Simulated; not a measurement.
Born–Oppenheimer molecular dynamics of H2 + H3N (6 atoms, charge 0, multiplicity 1). It starts from a relaxed structure.

The calculation used UHF/def2-SVP.

- ensemble: NVT, Nosé–Hoover chain
- time step: 3 fs
- steps asked: 40
- set temperature: 2000 K
- thermostat: time constant 100 fs, chain length 3 (defaults)
- seed: 255116

First frame:

```xyz
6
Properties=species:S:1:pos:R:3
N -0.019 0.092 -0.869
H -0.352 1.009 -1.116
H 0.890 -0.016 -1.285
H -0.629 -0.575 -1.309
H 0.046 -0.218 1.917
H 0.064 -0.292 2.662
```

Problem. What does the run give?

Solution. The run went to its last step.

```json
{"steps done": "40", "time covered": "120 fs", "mean temperature over the second half": "2 K", "spread of the potential energy over the second half": "0.1 meV per atom", "mean potential energy of the second half above the start": "1669.4 meV per atom"}
```

The conserved energy changed by up to 1.2e+07 meV per atom, so the integration failed: the time step of 3 fs is too long for the fastest motions that this run met, and the later frames carry no physical meaning.

Problem. What happens to the structure?

Solution. Parted: N1–H2 1.01 → 5.71 Å, N1–H3 1.01 → 6.51 Å, H5–H6 0.75 → 145.87 Å. It ends as H + H + H + H + HN. Pairs count as bonded within 1.25 times the sum of covalent radii (0.12 Å more for H–H). Another seed would give other details.

Problem. How do temperature and energy run in time?

Solution. 
```json
{"time (fs)": "0.0", "T (K)": "2000", "potential energy less start (eV)": "0.000", "conserved less start (meV/atom)": "0.00"}
{"time (fs)": "9.0", "T (K)": "5114", "potential energy less start (eV)": "1.413", "conserved less start (meV/atom)": "503.81"}
{"time (fs)": "18.0", "T (K)": "299354", "potential energy less start (eV)": "9.321", "conserved less start (meV/atom)": "12462296.52"}
{"time (fs)": "27.0", "T (K)": "10414", "potential energy less start (eV)": "10.239", "conserved less start (meV/atom)": "12463707.18"}
{"time (fs)": "36.0", "T (K)": "4255", "potential energy less start (eV)": "10.028", "conserved less start (meV/atom)": "12467036.87"}
{"time (fs)": "45.0", "T (K)": "423", "potential energy less start (eV)": "10.041", "conserved less start (meV/atom)": "12467039.00"}
{"time (fs)": "54.0", "T (K)": "60", "potential energy less start (eV)": "10.023", "conserved less start (meV/atom)": "12467035.92"}
{"time (fs)": "63.0", "T (K)": "11", "potential energy less start (eV)": "10.017", "conserved less start (meV/atom)": "12467034.99"}
{"time (fs)": "72.0", "T (K)": "2", "potential energy less start (eV)": "10.016", "conserved less start (meV/atom)": "12467034.85"}
{"time (fs)": "81.0", "T (K)": "1", "potential energy less start (eV)": "10.016", "conserved less start (meV/atom)": "12467034.90"}
{"time (fs)": "90.0", "T (K)": "0", "potential energy less start (eV)": "10.017", "conserved less start (meV/atom)": "12467034.92"}
{"time (fs)": "99.0", "T (K)": "0", "potential energy less start (eV)": "10.016", "conserved less start (meV/atom)": "12467034.89"}
{"time (fs)": "108.0", "T (K)": "0", "potential energy less start (eV)": "10.016", "conserved less start (meV/atom)": "12467034.87"}
{"time (fs)": "117.0", "T (K)": "0", "potential energy less start (eV)": "10.016", "conserved less start (meV/atom)": "12467034.85"}
```

Time of the run: 21 s on 1 thread of Intel(R) Xeon(R) Platinum 8259CL CPU @ 2.50GHz (Skylake/Cascade Lake) (shared host), peak memory 0.088 GiB.
